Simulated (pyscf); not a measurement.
# Routes from H₂N–SiH₂–OH + HF

Candidate steps break at most two bonds and form at most two. Each was searched with GFN2-xTB (tblite) first. PySCF, gas phase, ωB97X-D3(BJ)/def2-SVP geometries. Correlated levels are frozen-core, on RHF or UHF. ΔMP2 is the change of the MP2 total energy from the triple- to the quadruple-zeta basis. Energies: CCSD(T)/def2-TZVPP + ΔMP2(QZVPP), eV, from the separated reactants, singlet surface; ΔG‡ with ideal gas, 1 atm, RRHO with modes under 100 cm⁻¹ raised to 100, one conformer, R ln 2 for chiral ones without a mode under 150 cm⁻¹.

```
products                          type   ΔE‡     ΔE  ΔG‡ 298 K  ΔG‡ 900 K  ν‡ (cm⁻¹)
----------------  --------------------  ----  -----  ---------  ---------  ---------
HO–SiH₂–F + NH₃   four-centre exchange  0.23  -0.91       0.74       1.78       544i
H₂N–SiH₂–F + H₂O  four-centre exchange  0.63  -0.50       1.10       2.10       592i
```

Row 1: On the reactant side the descent ends in a bound adduct, 0.55 eV under the separated species and 0.63 eV under the saddle at ωB97X-D3(BJ)/def2-TZVP. On the product side the descent ends in an adduct with a N–Si contact (not fully relaxed), 0.20 eV over the separated species and 0.80 eV under the saddle at ωB97X-D3(BJ)/def2-TZVP. Row 2: On the reactant side the descent ends in a bound adduct, 0.41 eV under the separated species and 0.91 eV under the saddle at ωB97X-D3(BJ)/def2-TZVP. 

Plain bond fissions and candidates not yet searched are not listed, and one of them may be faster. Each barrier is that of the saddle found; lower ones may exist. The CCSD(T) − MP2 part came from the unnamed code, without density fitting, on the same reference.
